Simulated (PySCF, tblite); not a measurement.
**Complex of formic acid and chloride**

A gas-phase complex of formic acid and chloride; charge -1, singlet. The structure comes from a short search (6 tight-binding starts) and was relaxed by PBE0-D3(BJ)/def2-TZVPD; another way of binding may lie lower. No frequency run checks that it is a minimum.

| part | name | SMILES | atoms | charge | multiplicity |
| --- | --- | --- | --- | --- | --- |
| 1 | formic acid | O=CO | 1–5 | 0 | 1 |
| 2 | chloride | [Cl-] | 6 | -1 | 1 |

```xyz
6

O     0.803   -0.305   -0.164
C    -0.445    0.017    0.003
O    -0.941    1.111    0.123
H     1.483    0.493   -0.203
H    -1.070   -0.901    0.030
Cl    2.931    1.622   -0.317
```
(Å; atoms numbered from 1)

| contact | kind (by geometry) | distance (Å) | angle (°) |
| --- | --- | --- | --- |
| H4···Cl6 | hydrogen bond | 1.840 | 168 |

Deforming the relaxed parts to their shape here costs 5.5 kcal/mol, which the interaction energies leave out.

Interaction energies are complex less parts, with the parts frozen as they stand in it; counterpoise-corrected, in kcal/mol (PySCF). The CCSD(T) estimate is Hartree-Fock/aug-cc-pVQZ, plus the MP2 correlation part extrapolated as X⁻³ from aug-cc-pVTZ and aug-cc-pVQZ, plus CCSD(T) less MP2 in aug-cc-pVDZ; noble-gas cores are frozen. It isn't the exact limit.

```
                   level  interaction  superposition error removed
Hartree-Fock/aug-cc-pVQZ       -21.78                            -
 wB97M-D3(BJ)/def2-TZVPD       -26.26                        -0.13
  PBE0-D3(BJ)/def2-TZVPD       -28.48                        -0.14
         MP2/aug-cc-pVQZ       -27.48                        -0.74
```

(1) What does CCSD(T) at its estimated basis limit give, and which of these levels comes nearest?

(2) What holds them together? Decompose the wB97M-D3(BJ)/def2-TZVPD energy: frozen parts, their antisymmetrised product, then relaxation.

The parts were also relaxed and run alone, at the levels used for the complex: shieldings by PBE0/aug-pcSseg-2; core levels by delta-SCF with SCAN, aug-pcX-2 on the ionised atom and aug-pcseg-1 elsewhere, spin-free X2C (2p3/2 is the spin-free 2p value less a third of a first-order spin-orbit splitting).

(3) What does binding change?

## Answers

(1) -26.93 kcal/mol. MP2/aug-cc-pVQZ is nearest, off by -0.56; the errors are Hartree-Fock/aug-cc-pVQZ +5.14, wB97M-D3(BJ)/def2-TZVPD +0.67, PBE0-D3(BJ)/def2-TZVPD -1.56, MP2/aug-cc-pVQZ -0.56.

(2) electrostatic -32.2, Pauli repulsion +31.3, orbital relaxation -24.5, dispersion correction -1.0 kcal/mol, which sum to the value before the counterpoise correction; the Pauli term holds the exchange-correlation of the frozen density too. Of the attraction, 56 % is electrostatic, 43 % is orbital relaxation, 2 % is dispersion correction.

(3) 
```
                 property   alone  in the complex  change
           O1–H4 bond (Å)   0.969           1.049  +0.079
    shielding of H4 (ppm)   25.31           14.56  -10.75
   shielding of Cl6 (ppm)  1149.3          1043.1  -106.2
    shielding of O1 (ppm)   116.9            57.0   -59.8
    O1 1s core level (eV)  540.70          534.67   -6.04
Cl6 2p3/2 core level (eV)  196.90          198.35   +1.45
```

Density functionals tend to overstate the lengthening and the red shift of so strongly bound an X–H bond.

Cost: wall time on one thread of Intel Xeon Platinum 8488C: PBE0/aug-pcSseg-2 NMR shielding in PySCF, 39 s. The hosts were shared with other jobs.
